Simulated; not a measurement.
Geometry (Å), basis def2-TZVPD:
```xyz
9

C     -0.04888     0.02816     0.01029
O      0.09072     1.27310    -0.27739
O     -1.23147    -0.37306     0.26683
H     -1.91132     0.32935     0.20574
C      1.05439    -0.94695     0.03699
H      1.93333    -0.51883     0.52200
H      0.74224    -1.85924     0.53823
H      1.32196    -1.18489    -0.99952
H      1.00671     1.54600    -0.46569
```

Output of a run of the program:

```
WARN dft: RAYON_NUM_THREADS=4 ignored (pool sized by the plan → 4); use --threads N
Functional definition: wB97M-V
integrals: 0.12 GiB planned
971 factors; their error is unknown
integrals: 0.16 GiB planned
378 factors; integrals over basis functions are off by at most 1.0e-5 eV
mean field: 1.28 GiB planned
mean field evaluation 1: about -6233.7165 eV, gradient 7.5e1 eV
mean field evaluation 2: about -6235.9128 eV, gradient 6.8e1 eV
mean field evaluation 4: about -6242.7151 eV, gradient 1.7e0 eV
mean field evaluation 8: about -6242.7278 eV, gradient 2.1e-1 eV
mean field evaluation 16: about -6242.7158 eV, gradient 4.1e-4 eV
mean field -6242.71581867 eV, -229.4155748714 hartree, gradient 6.3e-5 eV, S^2 0.000000; 0 other end points of the search recorded, 0 dependent functions left out
the calculation of the forces begins
reference -6242.71587265 eV, -229.4155768552 hartree; 16, 16 occupied and 183, 183 virtual orbitals, 971 factors
Total energy: -6242.71587265 eV, -229.4155768552 hartree
Atom 0 at    -0.048879     0.028164     0.010294 Å, force    -0.057474     0.098941    -0.018584 eV/Å
Atom 1 at     0.090722     1.273103    -0.277385 Å, force    -0.022071    -0.101150     0.026462 eV/Å
Atom 2 at    -1.231474    -0.373060     0.266828 Å, force     0.068477     0.056363    -0.023626 eV/Å
Atom 3 at    -1.911319     0.329354     0.205737 Å, force     0.077340    -0.022170    -0.004732 eV/Å
Atom 4 at     1.054395    -0.946953     0.036988 Å, force     0.063217    -0.035919    -0.024089 eV/Å
Atom 5 at     1.933330    -0.518833     0.522004 Å, force    -0.042116     0.002899    -0.006375 eV/Å
Atom 6 at     0.742235    -1.859242     0.538229 Å, force    -0.010202     0.035842    -0.006544 eV/Å
Atom 7 at     1.321964    -1.184892    -0.999516 Å, force    -0.034695     0.026518     0.038998 eV/Å
Atom 8 at     1.006713     1.545996    -0.465692 Å, force    -0.042477    -0.061325     0.018490 eV/Å
Dipole moment:     0.262576     0.181433    -0.093690 e Å
```

Problem. Write an input that produces this run.

Solution. This is not unique; one that fits is 
Input:
```yaml
crystal:
  periodic: [false, false, false]
  atoms:
    - {symbol: C, position_ang: [-0.04887922, 0.02816407, 0.01029449]}
    - {symbol: O, position_ang: [0.09072173, 1.27310310, -0.27738523]}
    - {symbol: O, position_ang: [-1.23147366, -0.37305957, 0.26682771]}
    - {symbol: H, position_ang: [-1.91131900, 0.32935391, 0.20573748]}
    - {symbol: C, position_ang: [1.05439472, -0.94695257, 0.03698835]}
    - {symbol: H, position_ang: [1.93332978, -0.51883307, 0.52200439]}
    - {symbol: H, position_ang: [0.74223535, -1.85924173, 0.53822897]}
    - {symbol: H, position_ang: [1.32196362, -1.18489202, -0.99951600]}
    - {symbol: H, position_ang: [1.00671254, 1.54599575, -0.46569164]}
basis:
  gaussian:
    orbitals: def2-TZVPD
hamiltonian:
  xc: {name: wB97M-V}
total_charge: 1
output: {forces: true}
```
